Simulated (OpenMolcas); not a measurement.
# CH3NS (SMILES [H]/N=C/S) at FNO-MP2/6-311G(d,p) (RICD fitting, virtual fraction 0.4)

Aim: the energy change on altering one bond length of CH3NS at FNO-MP2/6-311G** (RICD fitting, virtual fraction 0.4), from 2 runs. 

The results are computed with OpenMolcas 26.06.

4 further runs of the same task are left out: 4 set aside as unsound or not needed.

## (1) The molecule

CH3NS has 6 atoms, charge 0, and is taken as a singlet. As SMILES, `[H]/N=C/S`. The shape is that of a GFN2-xTB optimisation. This is one conformer, not always the lowest.

Bond lengths: N1–C2 1.251 Å, C2–S3 1.754 Å, N1–H4 1.014 Å, C2–H5 1.095 Å, S3–H6 1.336 Å. Angles: N1–C2–S3 119.4°, N1–C2–H5 127.6°, S3–C2–H5 113.0°, C2–N1–H4 116.3°, C2–S3–H6 95.9°.

## (2) A single-point energy at FNO-MP2/6-311G(d,p) (RICD fitting, virtual fraction 0.4)

File input.xyz:

```xyz
6

N     -1.022640    -0.668320    -0.613450
C     -0.090510     0.017900    -0.138700
S      0.655220    -0.472170     1.370940
H     -1.421160    -0.342600    -1.487290
H      0.348420     0.929910    -0.557120
H      1.530670     0.535270     1.425620
```

File mol.input:

```
&gateway
coord = input.xyz
basis = 6-311G**
group = NoSym
ricd
&seward
&scf
prorbitals = 1 2
&mbpt2
fnomp2 = 0.4
domp2
frozen = 7
```

Command:

```
export MOLCAS_MEM=1860
pymolcas mol.input > mol.log
```

Log:

```text
--- Start Module: gateway ---
[...]
--- Stop Module: gateway /rc=_RC_ALL_IS_WELL_ ---
[...]
      Basis functions           81
[...]
--- Start Module: scf ---
[...]
       Convergence after  12 Iterations
[...]
::    Total SCF energy                               -491.5955034770
[...]
      Total spin, S                                     0.0000000000
[...]
      Total electronic charge=   32.000000
      Total            charge=   -0.000000
[...]
      Dipole Moment (debye):
      Origin of the operator (angstrom)=    0.0984   -0.3788    0.5402
                   X=  1.2637E+00               Y=  2.7276E+00               Z= -1.3065E+00           Total=  3.2777E+00
      Quadrupole Moment (debye*angstrom):
[...]
--- Stop Module: scf /rc=_RC_ALL_IS_WELL_ ---
--- Start Module: mbpt2 ---
[...]
WARNING!
Default frozen orbitals as non valence orbitals is overwritten by user input.
Default values:   7
[...]
       Reference weight ( Cref**2 )         =        0.87283
::    Total MBPT2 energy                             -491.9884349740
[...]
--- Stop Module: mbpt2 /rc=_RC_ALL_IS_WELL_ ---
[...]
```

It took 1.6 s on 1 thread of Intel Xeon 6975P-C (Granite Rapids), shared host.

## (3) The distorted shape at the same level

File input.xyz:

```xyz
6

N     -0.978749    -0.577124    -0.655290
C     -0.046619     0.109096    -0.180540
S      0.699111    -0.380974     1.329100
H     -1.377269    -0.251404    -1.529130
H      0.348420     0.929910    -0.557120
H      1.574561     0.626466     1.383780
```

File mol.inp:

```
&gateway
coord = input.xyz
basis = 6-311G**
group = NoSym
ricd
&seward
&scf
prorbitals = 1 2
&mbpt2
fnomp2 = 0.4
domp2
frozen = 7
```

Command:

```
export MOLCAS_MEM=1860
pymolcas mol.inp > mol.log
```

Log:

```text
--- Start Module: gateway ---
[...]
--- Stop Module: gateway /rc=_RC_ALL_IS_WELL_ ---
[...]
      Basis functions           81
[...]
--- Start Module: scf ---
[...]
       Convergence after  12 Iterations
[...]
::    Total SCF energy                               -491.5879053523
[...]
      Total spin, S                                     0.0000000000
[...]
      Total electronic charge=   32.000000
      Total            charge=   -0.000000
[...]
      Dipole Moment (debye):
      Origin of the operator (angstrom)=    0.1416   -0.2891    0.4991
                   X=  1.2706E+00               Y=  2.7786E+00               Z= -1.3529E+00           Total=  3.3415E+00
      Quadrupole Moment (debye*angstrom):
[...]
--- Stop Module: scf /rc=_RC_ALL_IS_WELL_ ---
--- Start Module: mbpt2 ---
[...]
WARNING!
Default frozen orbitals as non valence orbitals is overwritten by user input.
Default values:   7
[...]
       Reference weight ( Cref**2 )         =        0.87430
::    Total MBPT2 energy                             -491.9791316831
[...]
--- Stop Module: mbpt2 /rc=_RC_ALL_IS_WELL_ ---
[...]
```

It took 1.8 s on 1 thread of Intel Xeon 6975P-C (Granite Rapids), shared host.

## (4) Summary of results

Level: FNO-MP2/6-311G** (RICD fitting, virtual fraction 0.4), 7 core orbitals frozen.

```
                                                         quantity          value
                                        first shape: total energy  -491.98843 Eh
                  first shape: dipole moment (mean-field density)         3.28 D
                 first shape: HOMO energy (Hartree–Fock orbitals)       -9.90 eV
                 first shape: LUMO energy (Hartree–Fock orbitals)        3.38 eV
               first shape: HOMO–LUMO gap (Hartree–Fock orbitals)       13.28 eV
         first shape: correlation energy (7 core orbitals frozen)     -392.9 mEh
                                    distorted shape: total energy  -491.97913 Eh
              distorted shape: dipole moment (mean-field density)         3.34 D
             distorted shape: HOMO energy (Hartree–Fock orbitals)       -9.88 eV
             distorted shape: LUMO energy (Hartree–Fock orbitals)        3.45 eV
           distorted shape: HOMO–LUMO gap (Hartree–Fock orbitals)       13.33 eV
     distorted shape: correlation energy (7 core orbitals frozen)     -391.2 mEh
energy change with the C2–H5 bond shortened from 1.095 to 0.986 Å       0.253 eV
```

**Reading.** With the C2–H5 bond shortened from 1.095 to 0.986 Å the energy rises by 0.25 eV (5.8 kcal/mol). The first shape isn't relaxed at this level, so the change isn't measured from a minimum. Mulliken charges (first shape) of the mean-field density run from -0.39 on N1 to +0.19 on H4.
